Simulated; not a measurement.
Reaction (substitution at a C–C bond): `C=C/C=C\F` + `CCN` → `C=CNCC` + `C=CF`

Computed with an electronic-structure code on PBE0-D4/def2-TZVP structures; ΔE is electronic, products minus reactants. CCSD(T)/CBS adds triple-zeta CCSD(T) − MP2 to the extrapolated MP2 energy (def2 sets, frozen cores). Functionals use def2-TZVPP. B3LYP here is the variant with VWN-RPA as its local correlation; programs differ in this. One conformer a species, not always the lowest.

| level | ΔE (kJ/mol) |
| --- | --- |
| PBE0-D4 | 19.3 |
| B3LYP-D4 | 18.7 |
| PBE | 20.2 |
| MP2/def2-TZVPP | 23.8 |
| SCS-MP2/def2-TZVPP | 24.0 |
| CCSD/def2-TZVPP | 23.4 |
| CCSD(T)/def2-TZVPP | 23.9 |
| HF/CBS(def2) | 21.5 |

What does CCSD(T)/CBS give? (Best estimate.)

Computed: +24.1 kJ/mol. The listed levels differ from it by -4.8, -5.4, -3.9, -0.3, -0.1, -0.7, -0.2, -2.6 kJ/mol.

Largest T1 diagnostic among the species: 0.012.

CCSD(T)/CBS has its own doubt, a few kJ/mol and more with outer-core shells, so smaller differences from it don't rank the levels.

Wall times of runs on species here: PBE0-D4/def2-TZVP vibrational analysis (2 runs), 30 to 47 s each. They ran on 2 threads (processor not recorded). Development build of the program.
